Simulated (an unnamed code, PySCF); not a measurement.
System: C6H12 (charge 0, singlet). 
Coordinates optimised at B3LYP-D3(BJ)/def2-TZVP (unnamed code):
```xyz
18

C      2.5502    -0.1771    -0.0255
C      1.1385    -0.6427    -0.2035
C      0.0217     0.0875    -0.2338
C     -0.0183     1.5844    -0.0976
C     -1.3205    -0.5801    -0.4097
C     -2.2463    -0.4397     0.8042
H      2.9950    -0.6248     0.8686
H      3.1716    -0.4886    -0.8706
H      2.6355     0.9038     0.0707
H      1.0275    -1.7183    -0.3188
H     -0.6057     2.0243    -0.9093
H      0.9697     2.0385    -0.1149
H     -0.5032     1.8830     0.8358
H     -1.8222    -0.1511    -1.2853
H     -1.1681    -1.6399    -0.6246
H     -2.4876     0.6042     1.0104
H     -1.7772    -0.8581     1.6971
H     -3.1869    -0.9675     0.6363
```
Charge 0, spin multiplicity 1.


Quantity: enthalpy of formation at 298 K (from the atomisation energy, B3LYP-D3(BJ)/def2-TZVP harmonic zero-point and thermal terms from PySCF, and the atoms' enthalpies of formation in the G2/97 table; no spin-orbit terms, and no core term in the frozen-core levels), in kcal/mol. Valence correlation only, unless marked. UHF or UKS for open shells. Spin-orbit coupling is left out. No relativistic terms. The coupled-cluster limit lacks core correlation, which all-electron functionals hold. CBS marks a two-point X^-3 extrapolation of the correlation energy; Hartree-Fock from the larger set.

Measured: -15.1 kcal/mol (CRC Handbook, as tabulated in the package chemicals); it holds spin-orbit and relativistic effects, and any other conformers, which these rows lack, and core correlation, which the frozen-core levels lack. This is an older compilation, not checked against later work.

```json
[
 {"level": "HF/aug-cc-pVTZ", "program": "unnamed code", "enthalpy of formation at 298 K (kcal/mol)": "407.9", "error against measurement": "423.0"},
 {"level": "r2SCAN/def2-TZVPD", "program": "unnamed code", "enthalpy of formation at 298 K (kcal/mol)": "-12.1", "error against measurement": "3.0"},
 {"level": "B97M-V/def2-TZVPD", "program": "unnamed code", "enthalpy of formation at 298 K (kcal/mol)": "-12.5", "error against measurement": "2.6"},
 {"level": "PBE0-D3(BJ)/def2-TZVP", "program": "unnamed code + dftd3", "enthalpy of formation at 298 K (kcal/mol)": "-25.3", "error against measurement": "-10.2"},
 {"level": "PBE0/def2-TZVP", "program": "unnamed code", "enthalpy of formation at 298 K (kcal/mol)": "-17.7", "error against measurement": "-2.6"},
 {"level": "PBE0/def2-TZVPD", "program": "unnamed code", "enthalpy of formation at 298 K (kcal/mol)": "-17.8", "error against measurement": "-2.7"},
 {"level": "r2SCAN0/def2-TZVPD", "program": "unnamed code", "enthalpy of formation at 298 K (kcal/mol)": "2.9", "error against measurement": "18.0"},
 {"level": "LC-wPBE-D3(BJ)/def2-TZVPD", "program": "unnamed code + dftd3", "enthalpy of formation at 298 K (kcal/mol)": "-16.7", "error against measurement": "-1.6"},
 {"level": "LC-wPBE-D4/def2-TZVPD", "program": "unnamed code + dftd4", "enthalpy of formation at 298 K (kcal/mol)": "-17.8", "error against measurement": "-2.7"},
 {"level": "RPA@PBE/cc-pVQZ", "program": "unnamed code", "enthalpy of formation at 298 K (kcal/mol)": "76.7", "error against measurement": "91.8"},
 {"level": "MP2/cc-pVTZ", "program": "unnamed code", "enthalpy of formation at 298 K (kcal/mol)": "8.8", "error against measurement": "23.9"},
 {"level": "RI-MP2/CBS(cc-pVTZ,cc-pVQZ)", "program": "unnamed code", "enthalpy of formation at 298 K (kcal/mol)": "-28.0", "error against measurement": "-12.9"},
 {"level": "CCSD/6-31G", "program": "unnamed code", "enthalpy of formation at 298 K (kcal/mol)": "205.2", "error against measurement": "220.3"},
 {"level": "CCSD/cc-pVTZ", "program": "unnamed code", "enthalpy of formation at 298 K (kcal/mol)": "46.2", "error against measurement": "61.3"},
 {"level": "CCSD(T)/CBS(cc-pVTZ,cc-pVQZ)", "program": "unnamed code", "enthalpy of formation at 298 K (kcal/mol)": "-9.8", "error against measurement": "5.3"}
]
```
